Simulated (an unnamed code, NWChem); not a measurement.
## Worked example: the enthalpy of C2H3FO → C2H2O + HF

Gas-phase species: C2H3FO (acetyl fluoride) `CC(=O)F`, singlet; C2H2O (ethenone) `C=C=O`, singlet; HF, singlet. This is a balance of energies; it says nothing on the path, which may need atoms to shift.

Shapes, held fixed at every level: PBE0-D4/def2-TZVP. Programs: NWChem 7.3.0. The zero-point and thermal terms to 298 K, harmonic and unscaled (PBE0-D4/def2-TZVP), stand in the table.

At B3LYP/6-31G* (Cartesian functions); 1 Eh = 2625.50 kJ/mol:

```
species  energy (Eh)  H(298 K) − E (kJ/mol)  tabulated ΔfH (kJ/mol)
 C2H3FO  -253.091714                  142.7                  -442.1
  C2H2O  -152.597912                   95.0                   -48.6
     HF  -100.419969                   33.5                  -272.7
```

**Question.** Work out the reaction enthalpy at 298 K from the calculation and from the table of heats.

**Answer.** 
1. Electronic: (-152.597912) + (-100.419969) − [(-253.091714)] = 0.073833 Eh = +193.8 kJ/mol.
2. Zero-point and thermal: (95.0) + (33.5) − [(142.7)] = -14.2 kJ/mol.
3. Computed ΔH = +179.6 kJ/mol.
4. From the heats of formation (Active Thermochemical Tables, CRC Handbook of Chemistry and Physics): (-48.6) + (-272.7) − [(-442.1)] = +120.8 kJ/mol.
5. Computed less tabulated: +58.8 kJ/mol. Tabulated heats carry uncertainties of their own.
